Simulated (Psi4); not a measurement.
# UCCSD(T)/def2-SVP (sweep point 5) run of [OF2]+ (SMILES F[O+]F), part 2 of 2

Psi4 1.11.

## (3) Singlet [OF2]2+ at the same level

Input file job.dat:

```
memory 1600 MB

molecule {
  2 1
  F      0.928320    -0.299370     0.478940
  O      0.000600     0.484920     0.053430
  F     -0.928920    -0.185540    -0.532380
  symmetry c1
}

set globals {
  basis           def2-SVP
  reference       rhf
  puream          true
  scf_type        pk
  num_frozen_docc 3
  d_convergence   1e-06
  e_convergence   1e-06
}

energy('ccsd(t)')
print_variables()
```

Launch:

```bash
$ psi4 job.dat job.out -n 1
```

job.out:

```text
Psi4 1.11 release

   => Loading Basis Set <=

    Name: DEF2-SVP
    Role: ORBITAL
    Keyword: BASIS

         ---------------------------------------------------------
                                   SCF
                              RHF Reference
                        1 Threads,   1525 MiB Core
         ---------------------------------------------------------

  ==> Geometry <==

    Molecular point group: c1
    Full point group: Cs

    Geometry (in Angstrom), charge = 2, multiplicity = 1:

       Center              X                  Y                   Z               Mass
    ------------   -----------------  -----------------  -----------------  -----------------
         F            1.045657850329    -0.273647863385    -0.000000000000    18.998403162730
         O            0.027784700741     0.514240589348     0.000000000000    15.994914619570
         F           -1.069050022412    -0.159295592446     0.000000000000    18.998403162730

  Running in c1 symmetry.

  Rotational constants: A =      2.79664  B =      0.39568  C =      0.34663 [cm^-1]
  Rotational constants: A =  83841.01055  B =  11862.09161  C =  10391.82352 [MHz]
  Nuclear repulsion =   79.441141796696542

  Charge       = 2
  Multiplicity = 1
  Electrons    = 24
  Nalpha       = 12
  Nbeta        = 12

  ==> Algorithm <==

  SCF Algorithm Type is PK.
  DIIS enabled.
  MOM disabled.
  Fractional occupation disabled.
  Guess Type is SAD.
  Energy threshold   = 1.00e-06
  Density threshold  = 1.00e-06
  Integral threshold = 1.00e-12

  ==> Primary Basis <==

  Basis Set: DEF2-SVP
    Blend: DEF2-SVP
    Number of shells: 18
    Number of basis functions: 42
    Number of Cartesian functions: 45
    Spherical Harmonics?: true
    Max angular momentum: 2

  ==> Integral Setup <==

  Using in-core PK algorithm.
   Calculation information:
      Number of atoms:                   3
      Number of AO shells:              18
      Number of primitives:             36
      Number of atomic orbitals:        45
      Number of basis functions:        42

      Integral cutoff                 1.00e-12
      Number of threads:                 1

  Performing in-core PK
  Using 816312 doubles for integral storage.
  We computed 14427 shell quartets total.
  Whereas there are 14706 unique shell quartets.

  ==> DiskJK: Disk-Based J/K Matrices <==

    J tasked:                  Yes
    K tasked:                  Yes
    wK tasked:                  No
    Memory [MiB]:             1144
    Schwarz Cutoff:          1E-12

  Minimum eigenvalue in the overlap matrix is 1.7152670947E-02.
  Reciprocal condition number of the overlap matrix is 5.3780228764E-03.
    Using symmetric orthogonalization.

  ==> Pre-Iterations <==

  SCF Guess: Superposition of Atomic Densities via on-the-fly atomic UHF (no occupation information).

   -------------------------
    Irrep   Nso     Nmo
   -------------------------
     A         42      42
   -------------------------
    Total      42      42
   -------------------------

  ==> Iterations <==

                        Total Energy        Delta E     RMS |[F,P]|

   @RHF iter SAD:  -272.88808094651915   -2.72888e+02   0.00000e+00
   @RHF iter   1:  -271.28887492203449    1.59921e+00   2.55206e-02 ADIIS/DIIS
   @RHF iter   2:  -271.37945497131955   -9.05800e-02   2.48608e-02 ADIIS/DIIS
   @RHF iter   3:  -271.71756535951766   -3.38110e-01   6.49134e-03 ADIIS/DIIS
   @RHF iter   4:  -271.74279071125267   -2.52254e-02   1.15714e-03 ADIIS/DIIS
   @RHF iter   5:  -271.74605554602329   -3.26483e-03   6.04072e-04 ADIIS/DIIS
   @RHF iter   6:  -271.74797385141397   -1.91831e-03   3.12175e-04 ADIIS/DIIS
   @RHF iter   7:  -271.74849044773907   -5.16596e-04   7.32061e-05 DIIS
   @RHF iter   8:  -271.74851027361308   -1.98259e-05   1.96995e-05 DIIS
   @RHF iter   9:  -271.74851106434346   -7.90730e-07   1.18452e-05 DIIS
   @RHF iter  10:  -271.74851125188815   -1.87545e-07   4.34652e-06 DIIS
   @RHF iter  11:  -271.74851131326460   -6.13765e-08   1.25778e-06 DIIS
   @RHF iter  12:  -271.74851131744293   -4.17833e-09   2.32079e-07 DIIS
  Energy and wave function converged.

  ==> Post-Iterations <==

    Orbital Energies [Eh]
    ---------------------

    Doubly Occupied:

       1A    -27.309057     2A    -27.308944     3A    -21.864655
       4A     -2.701489     5A     -2.499682     6A     -2.073419
       7A     -1.713529     8A     -1.708061     9A     -1.628292
      10A     -1.528103    11A     -1.502198    12A     -1.480116

    Virtual:

      13A     -0.923771    14A     -0.619492    15A     -0.558241
      16A      0.250034    17A      0.337838    18A      0.344261
      19A      0.350434    20A      0.611293    21A      0.696968
      22A      0.701739    23A      0.748685    24A      0.749168
      25A      0.867689    26A      1.020054    27A      1.193954
      28A      1.671979    29A      1.679366    30A      1.770354
      31A      2.089782    32A      2.110612    33A      2.569204
      34A      2.576105    35A      2.585335    36A      2.598411
      37A      2.667558    38A      2.930380    39A      2.981175
      40A      3.175766    41A      3.606579    42A      3.765037

    Final Occupation by Irrep:
              A
    DOCC [    12 ]
    NA   [    12 ]
    NB   [    12 ]

  @RHF Final Energy:  -271.74851131744293

   => Energetics <=

    Nuclear Repulsion Energy =             79.4411417966965416
    One-Electron Energy =                -515.7442142039194550
    Two-Electron Energy =                 164.5545610897799520
    Total Energy =                       -271.7485113174429330

Computation Completed

Properties will be evaluated at   0.000000,   0.000000,   0.000000 [a0]

Properties computed using the SCF density matrix

 Multipole Moments:

 ------------------------------------------------------------------------------------
     Multipole            Electronic (a.u.)      Nuclear  (a.u.)        Total (a.u.)
 ------------------------------------------------------------------------------------

 L = 1.  Multiply by 2.5417464519 to convert [e a0] to [Debye]
 Dipole X            :         -0.0016028            0.0222006            0.0205978
 Dipole Y            :         -0.0285001            0.4108900            0.3823899
 Dipole Z            :         -0.0000000            0.0000000           -0.0000000
 Magnitude           :                                                    0.3829442

 ------------------------------------------------------------------------------------

	total time  =          1 seconds =       0.02 minutes
 MINTS: Wrapper to libmints.

   Calculation information:
      Number of threads:                 1
      Number of atoms:                   3
      Number of AO shells:              18
      Number of SO shells:              18
      Number of primitives:             36
      Number of atomic orbitals:        45
      Number of basis functions:        42

      Number of irreps:                  1
      Integral cutoff                 1.00e-12
      Number of functions per irrep: [  42 ]

 OEINTS: Overlap, kinetic, potential, dipole, and quadrupole integrals
         stored in file 35.

      Computing two-electron integrals...done
      Computed 203612 non-zero two-electron integrals.
        Stored in file 33.

	Wfn Parameters:
	--------------------
	Wavefunction         = CCSD_T
	Number of irreps     = 1
	Number of MOs        = 42
	Number of active MOs = 39
	AO-Basis             = NONE
	Semicanonical        = false
	Reference            = RHF
	Print Level          = 1

	IRREP	# MOs	# FZDC	# DOCC	# SOCC	# VIRT	# FZVR
	-----	-----	------	------	------	------	------
	 A	   42	    3	    9	    0	    30	    0
	Transforming integrals...
	IWL integrals will be deleted.
	(OO|OO)...
	Presorting SO-basis two-electron integrals.
	Sorting File: SO Ints (nn|nn) nbuckets = 1
	Constructing frozen core operators
	Starting first half-transformation.
	Sorting half-transformed integrals.
	First half integral transformation complete.
	Starting second half-transformation.
	Two-electron integral transformation complete.
	(OO|OV)...
	Starting second half-transformation.
	Two-electron integral transformation complete.
	(OO|VV)...
	Starting second half-transformation.
	Two-electron integral transformation complete.
	(OV|OO)...
	Starting first half-transformation.
	Sorting half-transformed integrals.
	First half integral transformation complete.
	Starting second half-transformation.
	Two-electron integral transformation complete.
	(OV|OV)...
	Starting second half-transformation.
	Two-electron integral transformation complete.
	(OV|VV)...
	Starting second half-transformation.
	Two-electron integral transformation complete.
	(VV|OO)...
	Starting first half-transformation.
	Sorting half-transformed integrals.
	First half integral transformation complete.
	Starting second half-transformation.
	Two-electron integral transformation complete.
	(VV|OV)...
	Starting second half-transformation.
	Two-electron integral transformation complete.
	(VV|VV)...
	Starting second half-transformation.
	Two-electron integral transformation complete.
	Frozen core energy     =   -242.64284929434268

	Size of irrep 0 of <ab|cd> integrals:      0.810 (MW) /      6.480 (MB)
	Total:                                     0.810 (MW) /      6.480 (MB)

	Size of irrep 0 of <ia|bc> integrals:      0.243 (MW) /      1.944 (MB)
	Total:                                     0.243 (MW) /      1.944 (MB)

	Size of irrep 0 of tijab amplitudes:       0.073 (MW) /      0.583 (MB)
	Total:                                     0.073 (MW) /      0.583 (MB)

	Nuclear Rep. energy          =     79.44114179669654
	SCF energy                   =   -271.74851131744293
	One-electron energy          =   -183.42382211580042
	Two-electron energy          =     74.87701829584834
	Reference energy             =   -271.74851131759823

	total time  =          0 seconds =       0.00 minutes
            **************************
            *                        *
            *        CCENERGY        *
            *                        *
            **************************

    Nuclear Rep. energy (wfn)     =   79.441141796696542
    SCF energy          (wfn)     = -271.748511317442933
    Reference energy    (file100) = -271.748511317598229

    Input parameters:
    -----------------
    Wave function   =     CCSD_T
    Reference wfn   =     RHF
    Brueckner       =     No
    Memory (Mbytes) =     1600.0
    Maxiter         =     50
    R_Convergence   =     1.0e-07
    E_Convergence   =     1.0e-06
    Restart         =     Yes
    DIIS            =     Yes
    AO Basis        =     NONE
    ABCD            =     NEW
    Cache Level     =     2
    Cache Type      =     LOW
    Print Level     =     1
    Num. of threads =     1
    # Amps to Print =     10
    Print MP2 Amps? =     No
    Analyze T2 Amps =     No
    Print Pair Ener =     No
    Local CC        =     No
    SCS-MP2         =     False
    SCSN-MP2        =     False
    SCS-CCSD        =     False

MP2 correlation energy -0.6505704792791600
                Solving CC Amplitude Equations
                ------------------------------
  Iter             Energy              RMS        T1Diag      D1Diag    New D1Diag    D2Diag
  ----     ---------------------    ---------   ----------  ----------  ----------   --------
     0        -0.650570479279160    0.000e+00    0.000000    0.000000    0.000000    0.231339
     1        -0.579658130153476    1.879e-01    0.037460    0.144563    0.144563    0.176332
     2        -0.628615354495373    1.104e-01    0.034855    0.128611    0.128611    0.221270
     3        -0.649193107981065    4.565e-02    0.050484    0.185759    0.185759    0.245711
     4        -0.650881196000304    1.801e-02    0.057095    0.208214    0.208214    0.254402
     5        -0.651209091410793    7.603e-03    0.059621    0.215585    0.215585    0.258378
     6        -0.651584191649190    2.935e-03    0.060239    0.217653    0.217653    0.259227
     7        -0.651531662903698    1.311e-03    0.060250    0.217239    0.217239    0.258981
     8        -0.651549423936650    5.515e-04    0.060375    0.217450    0.217450    0.258985
     9        -0.651564733848231    2.117e-04    0.060389    0.217401    0.217401    0.258954
    10        -0.651554574605991    9.033e-05    0.060390    0.217371    0.217371    0.258939
    11        -0.651555869338078    3.231e-05    0.060390    0.217362    0.217362    0.258942
    12        -0.651556895045295    1.307e-05    0.060389    0.217359    0.217359    0.258943
    13        -0.651557557567254    6.103e-06    0.060390    0.217362    0.217362    0.258945
    14        -0.651557709678577    2.679e-06    0.060390    0.217363    0.217363    0.258945
    15        -0.651557827462680    1.289e-06    0.060390    0.217363    0.217363    0.258946
    16        -0.651557707236885    5.901e-07    0.060390    0.217363    0.217363    0.258946
    17        -0.651557662464517    3.909e-07    0.060390    0.217363    0.217363    0.258946
    18        -0.651557646662253    1.277e-07    0.060390    0.217363    0.217363    0.258946
    19        -0.651557642633588    6.428e-08    0.060390    0.217363    0.217363    0.258946

    Iterations converged.

    Largest TIA Amplitudes:
              5   0        -0.2153461619
              7   1        -0.1055008116
              6   2        -0.0582393461
              3   1        -0.0315395701
              5   5         0.0289976881
              4   2        -0.0250562960
              2   1         0.0177602606
              1   2         0.0172756569
              0   1         0.0140373980
              4  18        -0.0115627548

    Largest TIjAb Amplitudes:
      8   8   0   0        -0.1328913647
      5   5   0   0        -0.1167083680
      4   4   2   2        -0.0640128304
      4   5   2   0         0.0574711702
      5   4   0   2         0.0574711702
      7   8   2   0         0.0555302838
      8   7   0   2         0.0555302838
      7   7   2   2        -0.0481223145
      6   8   1   0         0.0476116120
      8   6   0   1         0.0476116120

    SCF energy       (wfn)                    = -271.748511317442933
    Reference energy (file100)                = -271.748511317598229

    Opposite-spin MP2 correlation energy      =   -0.471373064571396
    Same-spin MP2 correlation energy          =   -0.179197414707764
    Singles MP2 correlation energy            =   -0.000000000000000
    MP2 correlation energy                    =   -0.650570479279160
      * MP2 total energy                      = -272.399081796877397

    Opposite-spin CCSD correlation energy     =   -0.496272640444297
    Same-spin CCSD correlation energy         =   -0.155285002189291
    Singles CCSD correlation energy           =    0.000000000000000
    CCSD correlation energy                   =   -0.651557642633588
      * CCSD total energy                     = -272.400068960231806

            **************************
            *                        *
            *        CCTRIPLES       *
            *                        *
            **************************

    Wave function   =    CCSD_T
    Reference wfn   =      RHF

    Nuclear Rep. energy (wfn)                =   79.441141796696542
    SCF energy          (wfn)                = -271.748511317442933
    Reference energy    (file100)            = -271.748511317598229
    CCSD energy         (file100)            =   -0.651557642633588
    Total CCSD energy   (file100)            = -272.400068960231806

    Number of ijk index combinations:              165
    Approx. words needed per explicit thread:          108000
    Number of threads for explicit ijk threading:    1

    MKL num_threads set to 1 for explicit threading.

    (T) energy                                =   -0.041646849723053
      * CCSD(T) total energy                  = -272.441715809954871

  Variable Map:
  ----------------------------------------------------------------------------
  "(T) CORRECTION ENERGY"                 =>      -0.041646849723
  "CC D1 DIAGNOSTIC"                      =>       0.217362953235
  "CC D2 DIAGNOSTIC"                      =>       0.258945570208
  "CC NEW D1 DIAGNOSTIC"                  =>       0.217362953235
  "CC T1 DIAGNOSTIC"                      =>       0.060390073787
  "CCSD CORRELATION ENERGY"               =>      -0.651557642634
  "CCSD DOUBLES ENERGY"                   =>      -0.651557642634
  "CCSD ITERATIONS"                       =>      19.000000000000
  "CCSD OPPOSITE-SPIN CORRELATION ENERGY" =>      -0.496272640444
  "CCSD SAME-SPIN CORRELATION ENERGY"     =>      -0.155285002189
  "CCSD SINGLES ENERGY"                   =>       0.000000000000
  "CCSD TOTAL ENERGY"                     =>    -272.400068960232
  "CCSD(T) CORRELATION ENERGY"            =>      -0.693204492357
  "CCSD(T) TOTAL ENERGY"                  =>    -272.441715809955
  "CURRENT CORRELATION ENERGY"            =>      -0.693204492357
  "CURRENT ENERGY"                        =>    -272.441715809955
  "CURRENT REFERENCE ENERGY"              =>    -271.748511317443
  "DD SOLVATION ENERGY"                   =>       0.000000000000
  "HF KINETIC ENERGY"                     =>     271.738123661760
  "HF POTENTIAL ENERGY"                   =>    -543.486634979203
  "HF TOTAL ENERGY"                       =>    -271.748511317443
  "HF VIRIAL RATIO"                       =>       2.000038226715
  "MP2 CORRELATION ENERGY"                =>      -0.650570479279
  "MP2 DOUBLES ENERGY"                    =>      -0.650570479279
  "MP2 OPPOSITE-SPIN CORRELATION ENERGY"  =>      -0.471373064571
  "MP2 SAME-SPIN CORRELATION ENERGY"      =>      -0.179197414708
  "MP2 SINGLES ENERGY"                    =>      -0.000000000000
  "MP2 TOTAL ENERGY"                      =>    -272.399081796877
  "NUCLEAR REPULSION ENERGY"              =>      79.441141796697
  "ONE-ELECTRON ENERGY"                   =>    -515.744214203919
  "PCM POLARIZATION ENERGY"               =>       0.000000000000
  "PE ENERGY"                             =>       0.000000000000
  "SCF ITERATION ENERGY"                  =>    -271.748511317443
  "SCF ITERATIONS"                        =>      12.000000000000
  "SCF TOTAL ENERGY"                      =>    -271.748511317443
  "TWO-ELECTRON ENERGY"                   =>     164.554561089780

  Array Variable Map:
  ----------------------------------------------------------------------------
  "CURRENT DIPOLE"                        =>       0.020597768665 ... -0.000000000000 1 by 3
  "SCF DIPOLE"                            =>       0.020597768665 ... -0.000000000000 1 by 3
  "SCF TOTAL ENERGIES"                    =>    -272.888080946519 ... -271.748511317443 1 by 13

    Psi4 run time: 0:00:01.76
```

Wall time 2.5 s (1 thread of Intel Xeon 6975P-C (Granite Rapids), shared host); peak memory 0.2 GiB.

## (4) Outcome

The summary covers parts 1 to 2.

At UCCSD(T)/def2-SVP (sweep point 5), 3 core orbitals frozen:

| quantity | value |
| --- | --- |
| doublet [OF2]+: total energy | -273.34418 Eh |
| doublet [OF2]+: HOMO energy (Hartree–Fock orbitals) (highest over α and β) | -28.56 eV |
| doublet [OF2]+: LUMO energy (Hartree–Fock orbitals) (lowest over α and β) | -10.02 eV |
| doublet [OF2]+: correlation energy (3 core orbitals frozen) | -588.8 mEh |
| doublet [OF2]+: (T) correction | -17.64 mEh |
| doublet [OF2]+: ⟨S²⟩ of the reference determinant | 0.783 |
| doublet [OF2]+: T1 diagnostic | 0.059 |
| singlet [OF2]2+: total energy | -272.44172 Eh |
| singlet [OF2]2+: HOMO energy (Hartree–Fock orbitals) | -40.28 eV |
| singlet [OF2]2+: LUMO energy (Hartree–Fock orbitals) | -25.14 eV |
| singlet [OF2]2+: HOMO–LUMO gap (Hartree–Fock orbitals) | 15.14 eV |
| singlet [OF2]2+: correlation energy (3 core orbitals frozen) | -693.2 mEh |
| singlet [OF2]2+: (T) correction | -41.65 mEh |
| singlet [OF2]2+: T1 diagnostic | 0.060 |
| vertical ionisation energy (to the singlet dication) | 24.557 eV |

**Reading.** Removing an electron at fixed nuclei costs 24.56 eV (2369 kJ/mol). Only the singlet of the ionised species was computed; a triplet could lie lower. The T1 diagnostic (doublet [OF2]+) of 0.059 is above the customary mark for such species, so a single reference may not serve. The triples (doublet [OF2]+) make up 3.0 % of the correlation energy. The T1 diagnostic (singlet [OF2]2+) of 0.060 is above the customary mark for such species, so a single reference may not serve. The triples (singlet [OF2]2+) make up 6.0 % of the correlation energy.
